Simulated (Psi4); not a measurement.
# BH2ClO (SMILES OBCl) at CAM-B3LYP/def2-SVPD

Aim: the vertical singlet–triplet gap of BH2ClO at CAM-B3LYP/def2-SVPD, from 2 runs. 

The calculation is run with Psi4 1.11.

### Step 1. The system as given

BH2ClO: 5 atoms, total charge 0, spin state singlet. As SMILES, `OBCl`. The shape is that of a PBE0-D4/def2-TZVP optimisation. This is one conformer, not always the lowest.

Bond lengths: O1–B2 1.340 Å, B2–Cl3 1.766 Å, O1–H4 0.963 Å, B2–H5 1.189 Å. Angles: O1–B2–Cl3 121.0°, O1–B2–H5 119.8°, Cl3–B2–H5 119.2°, B2–O1–H4 113.9°.

### Step 2. The energy at CAM-B3LYP/def2-SVPD

job.in reads:

```
memory 1600 mb

molecule {
  0 1
  O     -0.863300    -0.618600    -0.002900
  B      0.379000    -0.137200     0.137900
  Cl     0.788600     1.496000    -0.395300
  H     -1.477700     0.001200    -0.409700
  H      1.223300    -0.815100     0.628600
  units angstrom
  symmetry c1
  no_reorient
  no_com
}

set globals {
  basis def2-SVPD
  reference rks
  puream true
  e_convergence 1e-09
  d_convergence 1e-08
  scf_type pk
  dft_radial_points 99
  dft_spherical_points 590
}

E, wfn = energy('cam-b3lyp', return_wfn=True)
oeprop(wfn, 'DIPOLE', 'MULLIKEN_CHARGES', 'LOWDIN_CHARGES')
```

Command:

```sh
$ psi4 job.in job.out -n 1
```

job.out:

```text
[...]
  Running in c1 symmetry.
[...]
  Nuclear repulsion =   84.721670096920306
[...]
  Multiplicity = 1
[...]
  Nalpha       = 16
  Nbeta        = 16
[...]
    Number of basis functions: 86
[...]
   @RKS iter   1:  -561.19804727692110   -3.31404e-01   6.89284e-03 ADIIS/DIIS
[...]
   @RKS iter  11:  -561.33335217700369   -3.63798e-12   6.69779e-09 DIIS
[...]
    Orbital Energies [Eh]
    ---------------------
    Doubly Occupied:
       1A   -101.593680     2A    -19.263188     3A     -9.546495
       4A     -7.313696     5A     -7.308865     6A     -7.307436
       7A     -6.913435     8A     -1.134863     9A     -0.926130
      10A     -0.673145    11A     -0.552505    12A     -0.520526
      13A     -0.481634    14A     -0.429602    15A     -0.405646
      16A     -0.391298
[...]
  @RKS Final Energy:  -561.33335217700369
   => Energetics <=
    Nuclear Repulsion Energy =             84.7216700969203060
    One-Electron Energy =                -940.9371839203954551
    Two-Electron Energy =                 326.2761502851589626
    DFT Exchange-Correlation Energy =     -31.3939886386876204
    Empirical Dispersion Energy =           0.0000000000000000
    VV10 Nonlocal Energy =                  0.0000000000000000
    Total Energy =                       -561.3333521770038033
[...]
 Multipole Moments:
 ------------------------------------------------------------------------------------
     Multipole            Electronic (a.u.)      Nuclear  (a.u.)        Total (a.u.)
 ------------------------------------------------------------------------------------
 L = 1.  Multiply by 2.5417464519 to convert [e a0] to [Debye]
 Dipole X            :        -15.7717019           15.3831266           -0.3885754
 Dipole Y            :        -35.8100756           35.8732380            0.0631624
 Dipole Z            :         10.8983632          -11.0263630           -0.1279998
 Magnitude           :                                                    0.4139617
[...]
  Mulliken Charges: (a.u.)
   Center  Symbol    Alpha    Beta     Spin     Total
       1     O     4.12522  4.12522  0.00000 -0.25043
       2     B     2.42794  2.42794  0.00000  0.14413
       3    CL     8.68918  8.68918  0.00000 -0.37835
       4     H     0.43496  0.43496  0.00000  0.13008
       5     H     0.32271  0.32271  0.00000  0.35459
   Total alpha = 16.00000, Total beta = 16.00000, Total charge = -0.00000
  Lowdin Charges: (a.u.)
   Center  Symbol    Alpha    Beta     Spin     Total
       1     O     4.03833  4.03833  0.00000 -0.07666
[...]
```

Wall time 12 s (1 thread of Intel Xeon Platinum 8375C at 2.90GHz (Ice Lake), shared host); peak memory 1 GiB.

### Step 3. The triplet: energy and gradient at UCAM-B3LYP/def2-SVPD

calc.py reads:

```python
import psi4

psi4.set_memory('1600 MB')
psi4.set_num_threads(1)
psi4.core.set_output_file('output.dat', False)

mol = psi4.geometry("""
0 3
O     -0.863300    -0.618600    -0.002900
B      0.379000    -0.137200     0.137900
Cl     0.788600     1.496000    -0.395300
H     -1.477700     0.001200    -0.409700
H      1.223300    -0.815100     0.628600
symmetry c1
""")

options = {'basis': 'def2-SVPD', 'reference': 'uks', 'puream': True, 'e_convergence': 1e-09, 'd_convergence': 1e-08, 'scf_type': 'pk', 'dft_radial_points': 99, 'dft_spherical_points': 590, 'maxiter': 200}
psi4.set_options(options)

result, w = psi4.gradient('cam-b3lyp', return_wfn=True)
psi4.oeprop(w, 'QUADRUPOLE', 'MULLIKEN_CHARGES', 'DIPOLE')
print('gradient / Eh bohr^-1')
print(result.np.round(6))
print(f'energy = {w.energy():.10f} Eh')
```

Command:

```sh
$ python calc.py
```

output.dat:

```text
[...]
  Running in c1 symmetry.
[...]
  Nuclear repulsion =   84.721670096920292
[...]
  Multiplicity = 3
[...]
  Nalpha       = 17
  Nbeta        = 15
[...]
    Number of basis functions: 86
[...]
   @UKS iter   1:  -560.84462193268530    2.20216e-02   8.25455e-03 ADIIS/DIIS
[...]
   @UKS iter  18:  -561.07888292432915   -6.82121e-12   7.82279e-09 DIIS
[...]
   @S^2 Observed:                2.007088653E+00
[...]
    Orbital Energies [Eh]
    ---------------------
    Alpha Occupied:
       1A   -101.672737     2A    -19.218183     3A     -9.621414
       4A     -7.395228     5A     -7.383848     6A     -7.379734
       7A     -6.857940     8A     -1.098809     9A     -0.986111
      10A     -0.657198    11A     -0.581017    12A     -0.536369
      13A     -0.484938    14A     -0.472472    15A     -0.432072
      16A     -0.429256    17A     -0.153005
    Alpha Virtual:
      18A      0.026180    19A      0.056902    20A      0.065981
      21A      0.090553    22A      0.108885    23A      0.113324
      24A      0.119229    25A      0.151918    26A      0.157615
[...]
  @UKS Final Energy:  -561.07888292432915
   => Energetics <=
    Nuclear Repulsion Energy =             84.7216700969202918
    One-Electron Energy =                -940.1536528694227854
    Two-Electron Energy =                 325.7166586982166336
    DFT Exchange-Correlation Energy =     -31.3635588500433578
    Empirical Dispersion Energy =           0.0000000000000000
    VV10 Nonlocal Energy =                  0.0000000000000000
    Total Energy =                       -561.0788829243291502
[...]
  -Total Gradient:
     Atom            X                  Y                   Z
    ------   -----------------  -----------------  -----------------
       1        0.048852630623     0.019213464496     0.005429415872
       2        0.009424760066    -0.018124955811     0.009616222466
       3       -0.023980885745    -0.014215954930    -0.000778959597
       4        0.000829505890     0.007447573849    -0.002707949813
       5       -0.035139329176     0.005665703032    -0.011556704012
[...]
 Multipole Moments:
 ------------------------------------------------------------------------------------
     Multipole            Electronic (a.u.)      Nuclear  (a.u.)        Total (a.u.)
 ------------------------------------------------------------------------------------
 L = 1.  Multiply by 2.5417464519 to convert [e a0] to [Debye]
 Dipole X            :          1.3286918           -1.3289311           -0.0002393
 Dipole Y            :          2.7606967           -2.0113007            0.7493960
 Dipole Z            :         -0.7322613            0.4375798           -0.2946815
 Magnitude           :                                                    0.8052525
 L = 2.  Multiply by 1.3450342976 to convert [e a0^2] to [Debye ang]
 Quadrupole XX       :        -84.4710520           67.4121628          -17.0588892
 Quadrupole XY       :        -67.1527789           65.2196819           -1.9330970
[...]
  Mulliken Charges: (a.u.)
   Center  Symbol    Alpha    Beta     Spin     Total
       1     O     4.20162  4.10514  0.09648 -0.30676
       2     B     2.97108  2.03704  0.93405 -0.00812
       3    CL     8.92297  8.23316  0.68980 -0.15613
       4     H     0.46084  0.44286  0.01799  0.09630
       5     H     0.44349  0.18181  0.26168  0.37471
   Total alpha = 17.00000, Total beta = 15.00000, Total charge =  0.00000
```

The script printed:

```text
gradient / Eh bohr^-1
[[ 0.048853  0.019213  0.005429]
 [ 0.009425 -0.018125  0.009616]
 [-0.023981 -0.014216 -0.000779]
 [ 0.00083   0.007448 -0.002708]
 [-0.035139  0.005666 -0.011557]]
energy = -561.0788829243 Eh
```

Run time: 34 s. Hardware: 1 thread of Intel Xeon Platinum 8375C at 2.90GHz (Ice Lake), shared host; peak memory 1 GiB.

### Step 4. Outcome

Level: CAM-B3LYP/def2-SVPD.

```
                                        quantity          value
                           singlet: total energy  -561.33335 Eh
                          singlet: dipole moment         1.05 D
                            singlet: HOMO energy      -10.65 eV
                            singlet: LUMO energy        0.63 eV
                          singlet: HOMO–LUMO gap       11.27 eV
                           triplet: total energy  -561.07888 Eh
                          triplet: dipole moment         2.05 D
     triplet: HOMO energy (highest over α and β)       -4.16 eV
                                   triplet: ⟨S²⟩          2.007
               triplet: largest force on an atom     2.714 eV/Å
vertical energy of the triplet above the singlet       6.924 eV
```

At this shape the triplet lies 6.92 eV (668 kJ/mol) above the singlet. Mulliken charges (singlet) run from -0.38 on Cl3 to +0.35 on H5; in a basis this large or diffuse they mean little. Mulliken charges (triplet) run from -0.31 on O1 to +0.37 on H5; in a basis this large or diffuse they mean little.
